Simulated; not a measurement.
C4H6, SMILES `C=C=CC` (charge 0, multiplicity 1).

Level of theory: frozen-core CCSDT(Q)/6-31g // B3LYP-D3(BJ)/def2-TZVP.

Input:
```yaml
crystal:
  periodic: [false, false, false]
  atoms:
    - { symbol: C, position_ang: [2.077658, 0.235451, -0.198312] }
    - { symbol: C, position_ang: [0.843236, -0.175845, -0.230047] }
    - { symbol: C, position_ang: [-0.393532, -0.580423, -0.257724] }
    - { symbol: C, position_ang: [-1.556663, 0.165782, 0.337171] }
    - { symbol: H, position_ang: [2.488205, 0.855136, -0.988089] }
    - { symbol: H, position_ang: [2.741464, -0.02887, 0.617656] }
    - { symbol: H, position_ang: [-0.611883, -1.527664, -0.74529] }
    - { symbol: H, position_ang: [-2.299182, 0.400292, -0.430162] }
    - { symbol: H, position_ang: [-1.231113, 1.096851, 0.798835] }
    - { symbol: H, position_ang: [-2.058189, -0.440712, 1.095963] }
basis:
  gaussian: { orbitals: "6-31g" }
correlation:
  method: ccsdt_q
```

Output:

```
Functional definition: HF
1154 factors; integrals over basis functions are off by at most 2.1e-7 eV
mean field evaluation 1: about -4211.8398 eV, gradient 2.2e1 eV
mean field evaluation 2: about -4211.8431 eV, gradient 2.2e1 eV
mean field evaluation 4: about -4213.4822 eV, gradient 1.9e0 eV
mean field evaluation 8: about -4213.4948 eV, gradient 8.0e-3 eV
mean field evaluation 16: about -4213.4940 eV, gradient 2.7e-1 eV
mean field -4213.49484938 eV, -154.8430797054 hartree, gradient 1.7e-6 eV, S^2 0.000000; 0 other end points of the search recorded, 0 dependent functions left out; unrestricted orbitals would lower it
4 core orbitals not correlated
reference -4213.49484938 eV, -154.8430797054 hartree; 11, 11 occupied and 33, 33 virtual orbitals, 1154 factors
second order -9.58822230 eV of doubles, -0.00000000 eV of singles
cycle   1  -10.25517298 eV  change   -6.7e-1 eV  update   9.9e-2
cycle   2  -10.88652726 eV  change   -6.3e-1 eV  update   4.4e-2
cycle   3  -11.15165792 eV  change   -2.7e-1 eV  update   2.2e-2
cycle   4  -11.13558579 eV  change    1.6e-2 eV  update   7.6e-3
cycle   5  -11.13648855 eV  change   -9.0e-4 eV  update   3.9e-3
cycle   6  -11.14008929 eV  change   -3.6e-3 eV  update   1.3e-3
cycle   7  -11.14060145 eV  change   -5.1e-4 eV  update   6.2e-4
cycle   8  -11.14069890 eV  change   -9.7e-5 eV  update   2.3e-4
cycle   9  -11.14076342 eV  change   -6.5e-5 eV  update   1.0e-4
cycle  10  -11.14075135 eV  change    1.2e-5 eV  update   3.2e-5
cycle  11  -11.14074087 eV  change    1.0e-5 eV  update   1.2e-5
cycle  12  -11.14075574 eV  change   -1.5e-5 eV  update   5.2e-6
cycle  13  -11.14075952 eV  change   -3.8e-6 eV  update   1.8e-6
cycle  14  -11.14076346 eV  change   -3.9e-6 eV  update   7.6e-7
cycle  15  -11.14076438 eV  change   -9.2e-7 eV  update   2.5e-7
perturbative correction -0.02232732 eV, -0.0008205140 hartree
Total energy: -4224.65794108 eV, -155.2533157587 hartree
```
